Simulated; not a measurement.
Program: an electronic-structure code.

Input:

```yaml
crystal:
  periodic: [false, false, false]
  atoms:
    - { symbol: "N", position_ang: [-0.769829, 1.463042, -0.21834] }
    - { symbol: C, position_ang: [-0.496407, 0.186826, 0.428819] }
    - { symbol: C, position_ang: [0.51009, -0.5967, -0.392044] }
    - { symbol: O, position_ang: [0.765157, -1.809687, 0.284133] }
    - { symbol: H, position_ang: [0.024573, 2.086332, -0.097221] }
    - { symbol: H, position_ang: [-1.555185, 1.91864, 0.236469] }
    - { symbol: H, position_ang: [-0.119091, 0.258984, 1.463577] }
    - { symbol: H, position_ang: [-1.426638, -0.39063, 0.470431] }
    - { symbol: H, position_ang: [1.43132, 0.001228, -0.508649] }
    - { symbol: H, position_ang: [0.09584, -0.758108, -1.398594] }
    - { symbol: H, position_ang: [1.36537, -2.332827, -0.260479] }
basis:
  gaussian: { orbitals: "6-31G*" }
hamiltonian:
  xc: pbe0
neb:
  order_check: false
  images: 5
  f_tol: 0.05
  max_iterations: 8
  max_displacement: 0.02
  optimiser: quickmin
  final_atoms:
    - { symbol: "N", position_ang: [-0.83993199, 1.54352462, 0.18540612] }
    - { symbol: C, position_ang: [-0.47512608, 0.19800636, 0.59737193] }
    - { symbol: C, position_ang: [0.45559483, -0.53953972, -0.35627349] }
    - { symbol: O, position_ang: [0.71071636, -1.81996811, 0.17783385] }
    - { symbol: H, position_ang: [-0.00576313, 2.11412388, 0.07356305] }
    - { symbol: H, position_ang: [-1.29635294, 1.51984849, -0.72286537] }
    - { symbol: H, position_ang: [-0.00058277, 0.24652252, 1.58457718] }
    - { symbol: H, position_ang: [-1.39013341, -0.39273213, 0.72292564] }
    - { symbol: H, position_ang: [1.38546386, 0.04404485, -0.47753484] }
    - { symbol: H, position_ang: [-0.02024312, -0.60038275, -1.35118461] }
    - { symbol: H, position_ang: [1.3015584, -2.28634802, -0.42571745] }
  initial_path: idpp
```

Launched with:

```bash
$ dft run input.yaml --threads 1 --pin off --max-ram 2048MiB --backend cpu --events-out ev --progress --plain --runs-dir out
```

Question: What does the program answer?

Answer: The program refused the input.

```
Error: YAML parse error: error: line 25 column 14: unknown variant `quickmin`, expected one of quadratic_models, fire, lbfgs
  --> <input>:25:14
   |
23 |   max_iterations: 8
24 |   max_displacement: 0.02
25 |   optimiser: quickmin
   |              ^ unknown variant `quickmin`, expected one of quadratic_models, fire, lbfgs
26 |   final_atoms:
27 |     - { symbol: "N", position_ang: [-0.83993199, 1.54352462, 0.18540612] }
```

Run time: the PBE0/6-31G* path search behind this (11 atoms in its input) lasted 0.03 s of wall time on one thread of Intel Xeon Platinum 8488C (Sapphire Rapids). The host was shared, so the time is rough. The program was a development build.
